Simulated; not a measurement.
Job for the program: R-wB97M-V/def2-TZVPPD on H2S (SMILES S) with ghost functions, monomers drawn apart or pushed together. Files ending in .json are basis or fitting sets from the Basis Set Exchange.

Input:
```yaml
crystal:
  periodic: [false, false, false]
  atoms:
    - {symbol: S, position_ang: [0.20649106, 0.47764036, 3.99006747]}
    - {symbol: H, position_ang: [-0.92467719, -0.24665812, 3.96723499]}
    - {symbol: H, position_ang: [0.97650871, -0.61378011, 4.13341308]}
basis:
  gaussian:
    orbitals: def2-TZVPPD.json
    ghost_atoms:
      - {symbol: Cl, position_ang: [0.55359150, 0.18615865, -0.62661449]}
      - {symbol: H, position_ang: [0.47257478, 0.34888677, 0.66053861]}
hamiltonian:
  xc: {name: wB97M-V}
scf: {lower_state_search: off}
```

Problem. Give the final energy of this run.

Solution. -399.3749 hartree.
